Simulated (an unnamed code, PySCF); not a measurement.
Wanted: the gas-phase enthalpy of formation of SC1CCCCC1 at 298 K. Reaction (SMILES): SC1CCCCC1 + 7 C (CH4) -> 6 CC (C2H6) [ethane] + CS (CH4S) [methanethiol]; bond separation energy.

Each molecule is optimised on its own at B3LYP-D3(BJ)/def2-TZVP (unnamed code), one conformer each, not searched for the lowest. Valence correlation only, unless marked. Open shells are spin-unrestricted. Spin-orbit coupling is left out. Non-relativistic. Basis-set limits of correlation are two-point, X^-3; Hartree-Fock from the larger set. The bracket is a focal-point correction in the basis named. Thermal terms are rigid-rotor harmonic-oscillator values from B3LYP-D3(BJ) frequencies (unnamed code or PySCF) at 298.15 K and 1 atm. 1 Eh = 627.5095 kcal/mol. PBE is always shown; the other two functionals were drawn at random. The atomisation route leaves out scalar relativity and anharmonic zero-point terms, the atoms' spin-orbit terms, and in the frozen-core level the core correlation. Atomic data: G2/97 table in ASE.

Tabulated enthalpies of formation of the partners: C (CH4) -17.8 kcal/mol, ATcT 1.112; CC (C2H6) -20.0 kcal/mol, ATcT 1.112; CS (CH4S) -5.5 kcal/mol, G2/97 table. G2/97 and CRC values are older and not checked against later work.

```json
[
 {"level": "PBE/def2-TZVPD (unnamed code)", "computed ΔH of the reaction (kcal/mol)": "15.5", "ΔHf by atomisation and measured atoms (kcal/mol)": "-47.1"},
 {"level": "B3LYP-D3(BJ)/def2-TZVPD (unnamed code + dftd3)", "computed ΔH of the reaction (kcal/mol)": "18.5", "ΔHf by atomisation and measured atoms (kcal/mol)": "-20.5"},
 {"level": "wB97X-V/def2-TZVPD (unnamed code)", "computed ΔH of the reaction (kcal/mol)": "18.9", "ΔHf by atomisation and measured atoms (kcal/mol)": "-25.9"},
 {"level": "RI-MP2/CBS(cc-pV(T+d)Z,cc-pV(Q+d)Z)+[CCSD(T)-MP2]/cc-pV(T+d)Z (unnamed code)", "computed ΔH of the reaction (kcal/mol)": "21.4", "ΔHf by atomisation and measured atoms (kcal/mol)": "-22.4"}
]
```

Q: Derive ΔHf from the reaction at each level, and compare how far the levels part by the two routes.

A: 
The partners sum to -0.9 kcal/mol (products minus other reactants), so ΔHf = (-0.9 - ΔH):
- PBE/def2-TZVPD: -16.4; errors +6.6 by the reaction, -24.1 by atomisation
- B3LYP-D3(BJ)/def2-TZVPD: -19.4; errors +3.6 by the reaction, +2.5 by atomisation
- wB97X-V/def2-TZVPD: -19.8; errors +3.2 by the reaction, -2.9 by atomisation
- RI-MP2/CBS(cc-pV(T+d)Z,cc-pV(Q+d)Z)+[CCSD(T)-MP2]/cc-pV(T+d)Z: -22.3; errors +0.7 by the reaction, +0.6 by atomisation
All levels span 5.9 kcal/mol by the reaction and 26.6 by atomisation; without PBE they span 2.9 and 5.4. The errors are against the measured -23.0 kcal/mol (CRC Handbook).
